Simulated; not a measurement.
Saddle point of C3H5NO, closed shell (C₃H₅NO (C=CC(=N)O) → C₃H₅NO (C=CC(N)=O); bonds formed: H1–N6; bonds broken: H1–O2), PBE0-D4/def2-TZVP structure:

H1  (-1.097, -1.819, 0.974)
O2  (-0.724, -0.851, 1.773)
C3  (-0.345, -0.496, 0.598)
C4  (0.353, 0.768, 0.366)
C5  (0.730, 1.193, -0.833)
N6  (-0.704, -1.443, -0.226)
H7  (0.543, 1.352, 1.258)
H8  (1.243, 2.139, -0.959)
H9  (0.539, 0.616, -1.731)
H10  (-0.538, -1.459, -1.220)
(Å)

Energies are electronic, without zero-point energy. Barriers and step energies count from the start structure reached by relaxing down the imaginary mode; all methods use the PBE0-D4 structures, on which another method's saddle can fall below an end. Program: an electronic-structure code. Basis: def2-TZVPP, with def2-QZVPP for the basis limit. Cores are frozen in the correlated methods. B3LYP uses VWN-RPA correlation. Extrapolation: Hartree–Fock as exp(−7.88 √X), correlation as X^−2.97.

```tsv
method	barrier (kJ/mol)	step energy (kJ/mol)
SPW92	?	-49.5
PBE-D4	116.1	-50.7
BLYP-D4	126.7	-51.0
r2SCAN-D4	129.5	-51.2
B97M-V	144.0	-49.2
PBE0-D4	133.9	-51.1
B3LYP-D4	?	-51.5
r2SCAN0-D4	141.8	-51.3
BHLYP-D4	160.2	-52.4
CAM-B3LYP-D4	?	-51.7
wB97X-V	143.0	-51.3
wB97M-V	142.3	-48.1
B2PLYP	139.3	-50.3
PBE-QIDH	141.3	-50.4
RPA on PBE	141.8	-43.2
HF	192.8	-54.6
MP2	137.5	-46.9
CCSD	156.5	-44.8
CCSD(T)	146.5	-43.7
```

Q: Fill in the withheld barriers. (Judge from chemistry; the value comes from the calculation.)

A: Computed: B3LYP-D4 139.7; SPW92 101.4; CAM-B3LYP-D4 142.1 kJ/mol. Each is the energy of the saddle less that of the start structure, by the same method.

For comparison, the barrier by CCSD(T) at an estimated basis limit (MP2 extrapolated from triple and quadruple zeta, plus CCSD(T) − MP2 in triple zeta) is 144.6 kJ/mol.

T1 diagnostic: at most 0.019. The restricted Hartree–Fock reference is unstable towards an unrestricted one at one or more of these structures.

For scale, one of the runs: CCSD(T)/def2-TZVPP, 225 basis functions, launched by `dft run in.yaml --threads 4 --pin off --events-out ev --progress --plain --max-ram 9574MiB`. Time: 91 s of wall clock on 4 CPU threads of an Arm Neoverse V2; the host was shared. Peak host memory: 3.9 GiB.
